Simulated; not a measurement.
Input file:

```yaml
crystal:
  periodic: [false, false, false]
  atoms:
    - {symbol: C, position_ang: [0.000000, 0.000000, 0.000000]}
    - {symbol: Li, position_ang: [0.000000, 0.000000, 4.308516]}
basis:
  gaussian: {orbitals: STO-3G}
total_charge: 1
magnetization: {spin_polarized: false, initial_magnetization: 2}
correlation: {method: mp2, electrons: outside_noble_gas}
scf: {lower_state_search: off}
```

```sh
$ dft run in.yaml --threads 1 --pin off --events-out ev --progress --plain --max-ram 2393MiB
```

(1) One thing in this input was set wrong on purpose, beside settings that are merely unusual. What is the gravest fault, and what does the program do?

## Answers

(1) Coordinates in the wrong unit (values in bohr typed as Å, so distances are 1.89 times too long). How the run ends: converged.
```
these checks for a lower state are left out or cut short: stability, starts, cluster_reference, orbital_swaps, neighbouring_geometries, increment
120 factors; integrals over basis functions are off by at most 3.5e-5 eV
mean field evaluation 1: about -1206.4786 eV, gradient 1.3e0 eV
mean field evaluation 2: about -1206.4790 eV, gradient 1.3e0 eV
mean field evaluation 4: about -1201.9847 eV, gradient 5.3e0 eV
mean field evaluation 8: about -1206.5067 eV, gradient 5.2e-5 eV
mean field -1206.50672810 eV, -44.3383044581 hartree, gradient 1.4e-6 eV, S^2 2.000000; 0 other end points of the search recorded, 0 dependent functions left out
2 core orbitals not correlated: weight in the atoms' cores, before any rotation towards them, 1.000 or more for the frozen orbitals, at most 0.000 for the correlated occupied ones
reference -1206.50672810 eV, -44.3383044581 hartree; 3, 1 occupied and 5, 7 virtual orbitals, 120 factors
second order -0.27347644 eV of doubles, -0.00156796 eV of singles
Total energy: -1206.78177250 eV, -44.3484121532 hartree
Checks for a lower state left out: stability, starts, cluster_reference, orbital_swaps, neighbouring_geometries, increment
```

Run time: the MP2/STO-3G run behind this (2 atoms in its input) took 0.06 s of wall time on one thread of Arm Neoverse V1. The host was shared, so the time is rough. The program was a development build.
